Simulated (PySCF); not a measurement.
# Dipole moment and polarisability across levels of theory

sec-butylamine, C₄H₁₁N.
InChI=1S/C4H11N/c1-3-4(2)5/h4H,3,5H2,1-2H3/t4-/m1/s1

PySCF, dipoles from the SCF density, polarisabilities from static response with core orbitals frozen. Isolated species at its PBE0-D3(BJ)/def2-SVP geometry (one conformer only).

Task: How do dipole and polarisability depend on functional and basis here?

Result: 

| level | μ (D) | α (Å³) | anisotropy (Å³) |
| --- | --- | --- | --- |
| LDA/def2-SVPD | 1.227 | 9.60 | 1.61 |
| PBE/def2-SVPD | 1.187 | 9.43 | 1.59 |
| B3LYP/def2-SVPD | 1.223 | 9.14 | 1.50 |
| PBE0/def2-SVPD | 1.222 | 9.05 | 1.50 |
| BHandHLYP/def2-SVPD | 1.258 | 8.79 | 1.43 |
| CAM-B3LYP/def2-SVPD | 1.261 | 8.98 | 1.44 |
| wB97X-D/def2-SVPD | 1.253 | 8.98 | 1.43 |
| LC-wPBE/def2-SVPD | 1.279 | 8.73 | 1.38 |
| HF/def2-SVPD | 1.294 | 8.45 | 1.32 |
| PBE0/6-31G* | 1.290 | 7.50 | 1.50 |
| PBE0/def2-SVP | 1.227 | 7.82 | 1.49 |
| PBE0/def2-TZVP | 1.232 | 8.79 | 1.59 |

The anisotropy is √(½[(α1 − α2)² + (α2 − α3)² + (α3 − α1)²]). The dipole runs from 1.19 D (PBE/def2-SVPD) to 1.29 D (HF/def2-SVPD). No reference polarisability is at hand; against PBE0 in the largest diffuse basis at hand (def2-SVPD) the other PBE0 rows deviate by 6-31G* -17%, def2-SVP -14%, def2-TZVP -3%. In one basis (def2-SVPD) the functionals order the polarisability from HF (lowest) to LDA (highest), a spread of 14%. With PBE0 the polarisability is 8.04 Å³ without diffuse functions (mean of 6-31G*, def2-SVP and def2-TZVP) and 9.05 Å³ with them (def2-SVPD).

Cost: 12 timed runs behind this (inputs of 16 atoms) needed 18 s to 1.8 min of wall time each (median 65 s), on one thread (processor not recorded). For example: TDDFT PBE0/6-31G*, 18 s; TDDFT PBE0/def2-SVP, 25 s; TDDFT PBE0/def2-TZVP, 55 s; TDDFT B3LYP/def2-SVPD, 74 s; TDDFT wB97X-D/def2-SVPD, 83 s; TDDFT LC-wPBE/def2-SVPD, 1.8 min. Each time covers all that its run computed.
